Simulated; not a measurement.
Input:

```yaml
crystal:
  periodic: [false, false, false]
  atoms:
    - { symbol: B, position_ang: [0.0, 0.0, 0.0] }
    - { symbol: H, position_ang: [0.869, 0.0, 1.0849] }
    - { symbol: H, position_ang: [1.374, 0.0, 0.2102] }
    - { symbol: O, position_ang: [-1.2211, 0.0, -0.705] }
    - { symbol: H, position_ang: [-1.7308, -0.8467, -0.4965] }
basis:
  gaussian: { orbitals: def2-TZVP }
hamiltonian:
  xc: revpbe
relax:
  f_tol: 0.15
  max_steps: 25
  restrain:
    - { distance: [1, 2], at: 0.66, k: 30.0 }
    - { distance: [0, 1], at: 2.39, k: 30.0 }
    - { distance: [0, 2], at: 2.39, k: 30.0 }
```

Run as:

```bash
$ dft run input.yaml --threads 1 --pin off --max-ram 2048MiB --backend cpu --events-out ev --progress --plain --runs-dir out
```

Hardware: 1 thread of Arm Neoverse V1 (shared host).

Question: Roughly how long does this run take, and how much memory?

Answer: 19 s, with a peak of 0.1 GiB, for 16 ionic steps.
